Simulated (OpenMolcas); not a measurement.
# doublet [AlH3]+: a chain of runs

We compute the energy (ROHF/3-21G), then the energy (CASSCF(7,7)/3-21G) of doublet [AlH3]+. 

The calculation is run with OpenMolcas 26.06.

### 1 The system as given

[AlH3]+: 4 atoms, total charge +1, spin state doublet. As SMILES of the parent species, `[H][Al]([H])[H]`. Geometry: a GFN2-xTB relaxation, a rough one for these elements and not checked as a minimum. That shape belongs to the parent species and isn't relaxed for this state.

Bond lengths: Al1–H2 1.553 Å, Al1–H3 1.553 Å, Al1–H4 1.553 Å. Angles: H2–Al1–H3 120.0°, H2–Al1–H4 120.0°, H3–Al1–H4 120.0°.

### 2 The energy at ROHF/3-21G (run 1)

The input, step1.input:

```
&gateway
baslib = $CurrDir
coord
4
angstrom
Al      -0.000010      -0.000020       0.000020
H        1.552650      -0.030520       0.014610
H       -0.749810       1.359840      -0.019120
H       -0.802830      -1.329300       0.004480
basis = 3-21G
group = NoSym
&seward
&scf
uhf
charge = 1
spin = 2
prorbitals = 1 1
&rasscf
fileorb = $Project.UnaOrb
spin = 2
nactel = 1 0 0
inactive = 7
ras2 = 1
outorbitals = Canonical
orblisting = Nothing
```

The basis set 3-21G is read from a file made from the Basis Set Exchange's data (not shown).

On the command line:

```
$ export MOLCAS_MEM=1860
$ pymolcas step1.input > step1.log
```

Standard output, shortened:

```text
--- Start Module: gateway ---
[...]
--- Stop Module: gateway /rc=_RC_ALL_IS_WELL_ ---
[...]
      Basis functions           19
[...]
--- Start Module: scf ---
[...]
       Convergence after  24 Iterations
[...]
::    Total SCF energy                               -241.8867721247
[...]
      Total spin, S                                     0.5417266472
[...]
--- Stop Module: scf /rc=_RC_ALL_IS_WELL_ ---
--- Start Module: rasscf ---
[...]
      Number of active orbitals                  1
[...]
      Spin quantum number                      0.5
[...]
      Active orbitals                            1
[...]
      Number of CSFs                             1
[...]
      Number of root(s) required                 1
[...]
      Convergence after 36 iterations
[...]
      printout of CI-coefficients larger than  0.05 for root  1
      energy=    -241.882386
      conf/sym  1     Coeff  Weight
             1  u   1.00000 1.00000
      Natural orbitals and occupation numbers for root  1
      sym 1:   1.000000
      ************************************************************************************************************************
      *                                                    Final results                                                     *
[...]
::    RASSCF root number  1 Total energy:   -241.88238559
[...]
      Total electronic charge=   15.000000
      Total            charge=    1.000000
[...]
      Dipole Moment (debye):
      Origin of the operator (angstrom)=   -0.0000   -0.0000    0.0000
                   X= -1.3061E+00               Y=  2.3689E+00               Z= -3.3207E-02           Total=  2.7053E+00
      Center of Charge (angstrom)
[...]
--- Stop Module: rasscf /rc=_RC_ALL_IS_WELL_ ---
[...]
```

It took 2.7 s on 1 thread of Arm Neoverse V2, shared host; peak memory 0.37 GiB.

### 3 A single-point energy at CASSCF(7,7)/3-21G (run 2)

The input, step2.input:

```
&gateway
  baslib
  $CurrDir
  coord
  4
  angstrom
  Al      -0.000010      -0.000020       0.000020
  H        1.552650      -0.030520       0.014610
  H       -0.749810       1.359840      -0.019120
  H       -0.802830      -1.329300       0.004480
  basis
  3-21G
  group
  NoSym

&seward

&rasscf
  fileorb
  $CurrDir/step1.RasOrb
  alter
  1
  1 5 12
  spin
  2
  nactel
  7 0 0
  inactive
  4
  ras2
  7
  orblisting
  Nothing
  orbappear
  Compact
```

The basis set 3-21G is read from a file made from the Basis Set Exchange's data (not shown).

On the command line:

```
$ export MOLCAS_MEM=1860
$ pymolcas step2.input > step2.log
```

Standard output:

```text
--- Start Module: gateway ---

                                              &GATEWAY

                       available to each process: 1.9 GB of memory, 1 thread

 Basis Set     1 Label: AL.3-21G
 Basis set is read from library:.
 basistype.tbl is not found

 Basis Set     2 Label: H.3-21G
 Basis set is read from library:.
 basistype.tbl is not found

++    Symmetry information:
      ---------------------

                    Character Table for C1

                             E
                    a        1  x, y, xy, Rz, z, xz, Ry, yz, Rx, I
--

++    Basis set information:
      ----------------------

      Basis set label: AL.3-21G.........

      Electronic valence basis set:
      ------------------
      Associated Effective Charge  13.000000 au
      Associated Actual Charge     13.000000 au
      Nuclear Model: Point charge

      Shell  nPrim  nBasis  Cartesian Spherical Contaminant
         s       9       4        X
         p       6       3        X

      Basis set label: H.3-21G.........

      Electronic valence basis set:
      ------------------
      Associated Effective Charge   1.000000 au
      Associated Actual Charge      1.000000 au
      Nuclear Model: Point charge

      Shell  nPrim  nBasis  Cartesian Spherical Contaminant
         s       3       2        X
--

++    Molecular structure info:
      -------------------------

                    ************************************************
                    **** Cartesian Coordinates / bohr, angstrom ****
                    ************************************************

     Center  Label                x              y              z                     x              y              z
        1      AL1             -0.000019      -0.000038       0.000038             -0.000010      -0.000020       0.000020
        2      H2               2.934083      -0.057674       0.027609              1.552650      -0.030520       0.014610
        3      H3              -1.416936       2.569725      -0.036132             -0.749810       1.359840      -0.019120
        4      H4              -1.517129      -2.512013       0.008466             -0.802830      -1.329300       0.004480

                    ***************************************
                    *    InterNuclear Distances / bohr    *
                    ***************************************

               1 AL1           2 H2            3 H3            4 H4
    1 AL1      0.000000
    2 H2       2.934798        0.000000
    3 H3       2.934730        5.083174        0.000000
    4 H4       2.934572        5.083054        5.082921        0.000000

                    *******************************************
                    *    InterNuclear Distances / angstrom    *
                    *******************************************

               1 AL1           2 H2            3 H3            4 H4
    1 AL1      0.000000
    2 H2       1.553028        0.000000
    3 H3       1.552992        2.689900        0.000000
    4 H4       1.552909        2.689836        2.689766        0.000000

                    **************************************
                    *    Valence Bond Angles / degree    *
                    **************************************
                          Atom centers                 Phi
                      2 H2       1 AL1      3 H3       120.00
                      2 H2       1 AL1      4 H4       120.00
                      3 H3       1 AL1      4 H4       120.00
--

            Nuclear Potential Energy             13.87945964 au

--- Stop Module: gateway /rc=_RC_ALL_IS_WELL_ ---

--- Start Module: seward ---

                                              &SEWARD

                       available to each process: 1.9 GB of memory, 1 thread

               SEWARD will generate:
                  Multipole Moment integrals up to order  2
                  Kinetic Energy integrals
                  Nuclear Attraction integrals (point charge)
                  One-Electron Hamiltonian integrals
                  Velocity integrals
                  Orbital angular momentum around ( -0.0000  -0.0000   0.0000 )
                  Velocity quadrupole around ( -0.0000  -0.0000   0.0000 )
                  Two-Electron Repulsion integrals

                   Integrals are discarded if absolute value <: 1.00E-14
                   Integral cutoff threshold is set to       <: 1.00E-16

            Nuclear Potential Energy             13.87945964 au

      Basis set specifications :
      Symmetry species         a
      Basis functions           19

--- Stop Module: seward /rc=_RC_ALL_IS_WELL_ ---

--- Start Module: rasscf ---

                                              &RASSCF

                       available to each process: 1.9 GB of memory, 1 thread

      Header of the ONEINT file:
      --------------------------

      OrdInt status: non-squared

      Cartesian coordinates in angstrom:
      -----------------------------------------------------
      No.  Label        X            Y            Z
      -----------------------------------------------------
       1   AL1       -0.00001000  -0.00002000   0.00002000
       2   H2         1.55265000  -0.03052000   0.01461000
       3   H3        -0.74981000   1.35984000  -0.01912000
       4   H4        -0.80283000  -1.32930000   0.00448000
      -----------------------------------------------------
      Nuclear repulsion energy =   13.87945964

++    Wave function specifications:
      -----------------------------

      Number of closed shell electrons           8
      Number of electrons in active shells       7
      Max number of holes in RAS1 space          0
      Max nr of electrons in RAS3 space          0
      Number of inactive orbitals                4
      Number of active orbitals                  7
      Number of secondary orbitals               8
      Spin quantum number                      0.5
      State symmetry                             1
--

++    Orbital specifications:
      -----------------------

      Symmetry species                           1
                                                 a
      Frozen orbitals                            0
      Inactive orbitals                          4
      Active orbitals                            7
      RAS1 orbitals                              0
      RAS2 orbitals                              7
      RAS3 orbitals                              0
      Secondary orbitals                         8
      Deleted orbitals                           0
      Number of basis functions                 19
--

++    CI expansion specifications:
      ----------------------------

      Number of CSFs                           784
      Number of determinants                  1225
      Number of root(s) required                 1
      Root chosen for geometry opt.              1
      CI root used                               1

      highest root included in the CI            1
      max. size of the explicit Hamiltonian    200
--

++    Optimization specifications:
      ----------------------------

      RASSCF algorithm: Conventional
      Maximum number of macro iterations       200
      Maximum number of SX iterations          100
      Threshold for RASSCF energy            1.000E-08
      Threshold for max MO rotation          1.000E-01
      Threshold for max BLB element          1.000E-04
      Level shift parameter                  5.000E-01
      Make Quasi-Newton update
--

      The MO-coefficients are taken from the file:
      step1.RasOrb
      Title: RASSCF canonical orbitals for CASPT2

      Total molecular charge    1.00

      Molecular orbitals exchanged:
        In symmetry  1 :   5  12

      ************************************************************************************************************************
      *                                            Wave function control section                                             *
      ************************************************************************************************************************

                                         RASSCF iterations: Energy and convergence statistics
                                         ----------------------------------------------------

          iter iter root      energy       change     param      element    value   shift minimum  type update hh:mm:ss
 Nr of preliminary CI iterations:   3
 ###############################################################################
 ###    WARNING: Large orbital rotation.                                     ###
 ###############################################################################
      Molecular orbital   1 of symmetry 1 MO space 1  weight is    0.427504
 ###############################################################################
 ###    WARNING: Large orbital rotation.                                     ###
 ###############################################################################
      Molecular orbital   2 of symmetry 1 MO space 1  weight is    0.175521
 ###############################################################################
 ###    WARNING: Large orbital rotation.                                     ###
 ###############################################################################
      Molecular orbital   3 of symmetry 1 MO space 1  weight is    0.241111
 ###############################################################################
 ###    WARNING: Large orbital rotation.                                     ###
 ###############################################################################
      Molecular orbital   5 of symmetry 1 MO space 2  weight is    0.135117
 ###############################################################################
 ###    WARNING: Large orbital rotation.                                     ###
 ###############################################################################
      Molecular orbital   7 of symmetry 1 MO space 2  weight is    0.116270
 ###############################################################################
 ###    WARNING: Large orbital rotation.                                     ###
 ###############################################################################
      Molecular orbital   9 of symmetry 1 MO space 2  weight is    0.337833
 ###############################################################################
 ###    WARNING: Large orbital rotation.                                     ###
 ###############################################################################
      Molecular orbital  10 of symmetry 1 MO space 2  weight is    0.345350
 ###############################################################################
 ###    WARNING: Large orbital rotation.                                     ###
 ###############################################################################
      Molecular orbital  12 of symmetry 1 MO space 3  weight is    0.059656
 ###############################################################################
 ###    WARNING: Large orbital rotation.                                     ###
 ###############################################################################
      Molecular orbital  16 of symmetry 1 MO space 3  weight is    0.361967
 ###############################################################################
 ###    WARNING: Large orbital rotation.                                     ###
 ###############################################################################
      Molecular orbital  19 of symmetry 1 MO space 3  weight is    0.076408
        1   1  101    1  -235.08773555    0.00E+00   8.45E-01*   4  14 1  5.75E-01*  4.37   0.00    SX    NO    0:00:00
        No convergence in the CI section: MAXJT will be increased to                    36
        2  23  101    1  -130.81036986    1.04E+02* -4.19E-01*   1  15 1  3.87E+01* 22.32   0.00    SX    NO    0:00:00
      ========================================================================================================================
 ###############################################################################
 ###    ERROR: Rasscf and CI energies differ.                                ###
 ###############################################################################
      iteration                     2
      RASSCF energy              -130.8103698599
      CI energy                  -130.7631246606
      relative difference           0.0003611732
 Severe convergence problems. Maybe the active
    space is unsuitable for this system?
      ========================================================================================================================

      The program has to stop !!!

      ========================================================================================================================

      ************************************************************************************************************************
                                                      Wave function printout:
                       occupation of active orbitals, and spin coupling of open shells (u,d: Spin up or down)
      ************************************************************************************************************************

      Note: transformation to natural orbitals
      has been made, which may change the order of the CSFs.

      printout of CI-coefficients larger than  0.05 for root  1
      energy=    -220.349574
      conf/sym  1111111     Coeff  Weight
             1  222u000   0.08447 0.00714
             3  2u22000   0.06015 0.00362
             6  22200u0  -0.22268 0.04959
            12  2u2d0u0  -0.06793 0.00461
            35  22uud00   0.05082 0.00258
            38  2u2ud00  -0.06576 0.00432
            39  2u2u0d0  -0.26768 0.07165
            42  u22u0d0  -0.08054 0.00649
            54  22u0du0  -0.15057 0.02267
            63  2u20du0   0.13254 0.01757
            64  2u20ud0   0.09416 0.00887
            65  2u20020   0.55202 0.30472
            67  2u200du  -0.11228 0.01261
            74  u220020   0.17291 0.02990
            91  2uduud0   0.09965 0.00993
           109  202uud0  -0.10717 0.01149
           110  202u020  -0.15456 0.02389
           112  202u0du  -0.07672 0.00589
           119  ud2u020  -0.07102 0.00504
           136  2uudud0   0.05866 0.00344
           137  2uud020   0.05005 0.00251
           241  2ud02u0   0.06283 0.00395
           242  2ud0u20   0.19099 0.03648
           244  2ud0udu  -0.05889 0.00347
           245  2ud002u  -0.07500 0.00562
           250  u2d0u20   0.05874 0.00345
           258  2020u20  -0.15029 0.02259
           260  2020udu   0.06541 0.00428
           261  202002u   0.18828 0.03545
           269  ud2002u   0.08000 0.00640
           393  2uuudd0  -0.14226 0.02024
           395  2uuu0dd   0.05130 0.00263
           406  2uu0d20   0.30517 0.09313
           407  2uu0ddu  -0.05603 0.00314
           411  2uu002d  -0.10904 0.01189
           415  u2u0d20   0.10065 0.01013
           424  uu20d20  -0.08058 0.00649
           432  2u0u2d0   0.05829 0.00340
           451  20uud20  -0.09202 0.00847
           540  2u00220   0.11007 0.01212
           558  20u0220  -0.06603 0.00436
           560  20u0d2u   0.10481 0.01098
           569  udu0d2u   0.05244 0.00275

      Natural orbitals and occupation numbers for root  1
      sym 1:   1.999992   0.999635   1.999507   0.000605   0.001080   1.999031   0.000150

      ************************************************************************************************************************
      *                                                    Final results                                                     *
      ************************************************************************************************************************

      Average orbitals are written to the RASORB file
 ###############################################################################
 ###    Location: get_dArray                                                 ###
 ###    Data not defined: Last energies                                      ###
 ###############################################################################

--- Stop Module: rasscf /rc=-6 ---

.########################.
.# Non-zero return code #.
.########################.

    Timing: Wall=1.50 User=1.19 System=0.28
```

It took 1.7 s on 1 thread of Arm Neoverse V2, shared host; peak memory 0.37 GiB.

The job broke off with an error.

### 4 What came out

| quantity | value |
| --- | --- |
| run 1, ROHF/3-21G: total energy | -241.88239 Eh |
| run 2, CASSCF(7,7)/3-21G | no result (crashed) |

**Reading.** 1 of the 2 runs did not end normally.
